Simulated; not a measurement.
Smallest direct gap on the k points sampled of trigonal Te at several levels of theory

No measured value is used here.

```json
[
 {"level (code)": "LDA", "value (eV)": "0.13"},
 {"level (code)": "PBE+SOC", "value (eV)": "?"},
 {"level (code)": "r²SCAN+SOC", "value (eV)": "0.15"},
 {"level (code)": "HSE06+SOC", "value (eV)": "0.37"},
 {"level (code)": "G0W0@HSE06", "value (eV)": "0.60 ± 0.02"}
]
```

Problem. Some entries are withheld; supply them.

Solution. 
- PBE+SOC, value (eV): 0.01

Computed values are for a static lattice. Levels without +SOC have no spin–orbit coupling; where heavier elements are present it shifts gaps, mostly down, and can invert bands.  A ± on a computed value is a rough bar: the spread of its extrapolation, a floor set from checks against published values, or a statistical error. G0W0@HSE06: GW on a hybrid start was not checked against another program. Values are at the measured cell (atoms relaxed with PBEsol). Cutoffs and k meshes differ between the levels. The program's density-functional and Hartree–Fock values are scalar-relativistic unless marked +SOC, with PAW data made under PBE.
